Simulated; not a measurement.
# Interaction energy ladder

The pair of NH4⁺ (SMILES [NH4+], atoms 1–5) and OCS (SMILES O=C=S, atoms 6–8), both closed shells, in one local arrangement (a lower one may exist), relaxed at PBE0-D4/def2-TZVP:

N1  (-0.064, -0.072, -1.522)
H2  (-0.520, 0.766, -1.888)
H3  (-0.021, -0.022, -0.485)
H4  (0.881, -0.135, -1.903)
H5  (-0.597, -0.896, -1.805)
O6  (0.048, 0.064, 1.246)
C7  (0.102, 0.114, 2.413)
S8  (0.172, 0.180, 3.944)
(Å)

Program: an electronic-structure code. Basis: def2-TZVPPD, with def2-QZVPPD for the basis limit. Cores are frozen in the correlated methods. B3LYP uses VWN-RPA correlation. Extrapolation: Hartree–Fock as exp(−7.88 √X), correlation as X^−2.97. Interaction energies count from these two fragments, frozen as in the pair, with the counterpoise correction; negative means bound.

(1) What is the interaction energy by CCSD(T) at an estimated basis limit (MP2 extrapolated from triple and quadruple zeta, plus CCSD(T) − MP2 in triple zeta)? (Judge from chemistry; the value comes from the calculation.)

(2) Which atoms make the shortest contact between the fragments?

T1 diagnostic: at most 0.021.

## Answers

(1) By the calculation: -52.0 kJ/mol. Hartree–Fock alone gives -45.6 kJ/mol at the basis limit. It counts from the two fragments frozen as in the pair.

The same quantity by other methods in triple zeta, and each one's difference from that estimate:
```csv
method,E_int (kJ/mol),difference
PBE-D4,-54.2,-2.2
revPBE-D4,-50.7,1.4
BLYP-D4,-54.8,-2.8
r2SCAN-D4,-51.3,0.7
B97M-V,-51.3,0.7
PBE0-D4,-54.0,-2.0
B3LYP-D4,-55.7,-3.7
HSE06-D4,-53.9,-1.9
wB97X-V,-50.9,1.1
wB97M-V,-52.5,-0.5
B2PLYP,-51.4,0.6
HF,-45.1,6.9
MP2,-49.1,3.0
CCSD,-49.4,2.7
CCSD(T),-50.3,1.7
```
Differences are method less estimate.

(2) H3 and O6, 1.73 Å apart.

Energy to bend the free fragments (PBE0-D4 minima) into their shapes in the pair, CCSD(T)/def2-TZVPPD: NH4⁺ 0.6 kJ/mol; OCS 2.2 kJ/mol. This must be added to the interaction energy to get the binding energy from relaxed fragments.

Basis-set superposition shift (counterpoise-corrected less uncorrected): CCSD(T) 2.3; MP2 2.4; HF 0.2; PBE0-D4 0.3; wB97M-V 0.2 kJ/mol.

For scale, one of the runs: CCSD(T)/def2-TZVPPD, 233 basis functions, launched by `dft run in.yaml --threads 4 --pin off --events-out ev --progress --plain --max-ram 9574MiB`. The run took 49 s on 4 CPU threads of an Arm Neoverse V2 (shared host), with 4.1 GiB of host memory at its peak.
